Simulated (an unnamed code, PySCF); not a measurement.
Species: strontium atom, Sr, charge 0, multiplicity 1.

Wanted: ionisation energy (to the doublet state of charge +1; each state is the SCF solution reached for its spin; for the singlet the Hartree-Fock reference is unstable and T1 is 0.017), in eV. Correlated levels leave the core frozen unless marked. UHF or UKS for open shells. No spin-orbit coupling. The frozen core is the preceding noble-gas configuration, with the filled d and f shells of earlier blocks. The outer core of K, Ca and their heavier congeners is not correlated, a term that matters for these elements. In def2 rows, elements after Kr have scalar-relativistic effective core potentials. CBS(X,Y): correlation extrapolated as X^-3; Hartree-Fock from the larger set. The bracket is a focal-point correction in the basis named.

| level | program | ionisation energy (eV) |
|---|---|---|
| HF/def2-SVPD | unnamed code | 4.74 |
| HF/def2-TZVPPD | unnamed code | 4.74 |
| HF/def2-QZVPPD | unnamed code | 4.74 |
| PBE/def2-TZVPD | unnamed code | 5.71 |
| BHLYP/def2-TZVPD | unnamed code | 5.57 |
| M06-2X/def2-TZVPD | PySCF | 5.91 |
| CAM-B3LYP/def2-TZVPD | unnamed code | 5.69 |
| wB97X-V/def2-TZVPD | unnamed code | 5.54 |
| MP2/def2-SVPD | unnamed code | 5.18 |
| MP2/CBS(def2-TZVPPD,def2-QZVPPD) | unnamed code | 5.28 |
| RI-MP2/def2-TZVPPD | unnamed code | 5.22 |
| RI-MP2/def2-QZVPPD | unnamed code | 5.25 |
| SCS-MP2/def2-TZVPPD | unnamed code | 5.31 |
| SCS-MP2/def2-QZVPPD | unnamed code | 5.35 |
| CCSD/def2-SVPD | unnamed code | 5.42 |
| CCSD/def2-TZVPPD | unnamed code | 5.44 |
| CCSD/def2-QZVPPD | unnamed code | 5.45 |
| CCSD(T)/def2-TZVPPD | unnamed code | 5.44 |
| RI-MP2/CBS(def2-TZVPPD,def2-QZVPPD)+[CCSD(T)-MP2]/def2-TZVPPD | unnamed code | 5.50 |
| RI-MP2/CBS(def2-TZVPPD,def2-QZVPPD)+[CCSD(T)-MP2]/def2-QZVPPD | unnamed code | 5.47 |

For comparison, minus the highest occupied orbital energy (PySCF): 3.73 eV at TPSSh/def2-TZVPD, 3.51 eV at M06-L/def2-TZVPD, 4.05 eV at PBE0/def2-TZVPD.

The unnamed code is a quantum-chemistry and plane-wave program.
